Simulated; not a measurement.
Input (RI-MP2/cc-pVTZ): A basis named .json is the Basis Set Exchange file of that set.

Input:
```yaml
crystal:
  periodic: [false, false, false]
  atoms:
    - {symbol: N, position_ang: [-1.17990933, -0.14325443, -0.00489813]}
    - {symbol: N, position_ang: [-0.09167394, 0.33877156, 0.01039406]}
    - {symbol: O, position_ang: [1.11263537, -0.17107749, -0.00480894]}
basis:
  gaussian:
    orbitals: cc-pVTZ
    fitting: {mean_field: def2-universal-jkfit, correlation: cc-pVTZ-RIFIT.json}
total_charge: -1
magnetization: {spin_polarized: true, initial_magnetization: 1}
correlation: {method: mp2, electrons: outside_noble_gas}
```

End of the output:

```
integrals: 0.02 GiB planned
231 factors; integrals over basis functions are off by at most 6.7e-1 eV
243 factors; integrals over basis functions are off by at most 4.3e-1 eV
mean field: 0.12 GiB planned
mean field evaluation 1: about -4995.5884 eV, gradient 2.9e1 eV
mean field evaluation 2: about -4997.1802 eV, gradient 2.4e1 eV
mean field evaluation 4: about -4999.0823 eV, gradient 2.2e0 eV
mean field evaluation 8: about -4999.1907 eV, gradient 4.7e-1 eV
mean field evaluation 16: about -4996.4886 eV, gradient 1.1e1 eV
mean field -4999.23901285 eV, -183.7186451161 hartree, gradient 1.5e-6 eV, S^2 0.845237; 2 other end points of the search recorded, 0 dependent functions left out
3 core orbitals not correlated
reference -4999.23901285 eV, -183.7186451161 hartree; 9, 8 occupied and 78, 79 virtual orbitals, 243 factors
second order -16.70985709 eV of doubles, -0.00000000 eV of singles
Total energy: -5015.94886993 eV, -184.3327210377 hartree
```
